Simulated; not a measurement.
Input file:

```yaml
crystal:
  periodic: [false, false, false]
  atoms:
    - {symbol: B, position_ang: [0.000000, 0.000000, 0.016844]}
    - {symbol: O, position_ang: [0.000000, 0.000000, -2.380276]}
    - {symbol: H, position_ang: [0.000000, 0.000000, 2.363431]}
basis:
  gaussian: {orbitals: 6-31G}
magnetization: {spin_polarized: true, initial_magnetization: 0}
hamiltonian: {pseudopotentials: {relativity: none}}
correlation: {method: ccsdt_q_b, electrons: outside_noble_gas, diis_vectors: 2}
```

```sh
$ dft run in.yaml --threads 1 --pin off --events-out ev --progress --plain --max-ram 2393MiB
```

Log:

```
380 factors; integrals over basis functions are off by at most 6.4e-8 eV
mean field evaluation 1: about -2688.4713 eV, gradient 4.8e1 eV
mean field evaluation 2: about -2688.4716 eV, gradient 4.8e1 eV
mean field evaluation 4: about -2698.9780 eV, gradient 3.4e1 eV
mean field evaluation 8: about -2712.1328 eV, gradient 2.3e0 eV
mean field evaluation 16: about -2712.1680 eV, gradient 6.6e-4 eV
mean field evaluation 32: about -2713.9032 eV, gradient 5.9e0 eV
mean field evaluation 64: about -2715.3008 eV, gradient 1.2e-1 eV
mean field evaluation 96: about -2715.5597 eV, gradient 6.6e-2 eV
mean field evaluation 128: about -2709.2902 eV, gradient 2.9e1 eV
mean field evaluation 160: about -2713.4942 eV, gradient 4.4e-1 eV
...
cycle  75  -4.84131973 eV  change   -3.3e-8 eV  update   5.4e-8
cycle  76  -4.84131973 eV  change   -6.4e-9 eV  update   4.1e-8
cycle  77  -4.84131976 eV  change   -2.9e-8 eV  update   4.0e-8
cycle  78  -4.84131978 eV  change   -1.1e-8 eV  update   4.6e-8
cycle  79  -4.84131980 eV  change   -2.6e-8 eV  update   4.7e-8
cycle  80  -4.84131982 eV  change   -1.4e-8 eV  update   3.7e-8
cycle  81  -4.84131984 eV  change   -2.2e-8 eV  update   3.7e-8
cycle  82  -4.84131985 eV  change   -8.0e-9 eV  update   4.2e-8
cycle  83  -4.84131986 eV  change   -1.7e-8 eV  update   4.0e-8
cycle  84  -4.84131987 eV  change   -6.5e-9 eV  update   3.3e-8
perturbative correction -0.09802412 eV, -0.0036023200 hartree
WARN: the results are in doubt because among natural orbitals full CI differs from the method by +0.445 eV
Total energy: -2719.93162782 eV, -99.9556436865 hartree
In doubt: among natural orbitals full CI differs from the method by +0.445 eV
```

Ran on 1 thread of Arm Neoverse V1, shared host: 19 s wall, 0.13 GiB peak host memory.
